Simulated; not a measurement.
Trial structure: CH3O (intended: SMILES [CH2]O), bond O2-H5 stretched by 0.5 A.

```xyz
5

C     -0.5119    -0.0451     0.0961
O      0.7088    -0.6391    -0.0486
H     -1.3431    -0.7047    -0.0416
H     -0.6152     1.0171    -0.0220
H      1.7615     0.3719     0.0162
```
Charge 0, spin multiplicity 2.

Level of theory: frozen-core CCSD(T)/def2-TZVP, unrestricted.

After 13 energy evaluations the energy has fallen by 55.0 kcal/mol and the intended bonds are there. Against the start: Newly counted as bonds: O2–H5 (1.46 → 0.96 Å). The end point (C1): minimum.

Final geometry:
```xyz
5

C     -0.4394    -0.0059     0.1318
O      0.8141    -0.5184    -0.0733
H     -1.2291    -0.7229    -0.0443
H     -0.6017     1.0528    -0.0407
H      1.4561     0.1945     0.0267
```

At the end point <S²> of the reference = 0.76. Bonds are judged by distance (1.2 times the sum of covalent radii, 1.32 for bridging hydrogen, 1.5 where pieces are held stiffly; atoms across a flat four-ring of two O, N, S or halogen bridges, and doubly bridged s-block atoms, are not joined).
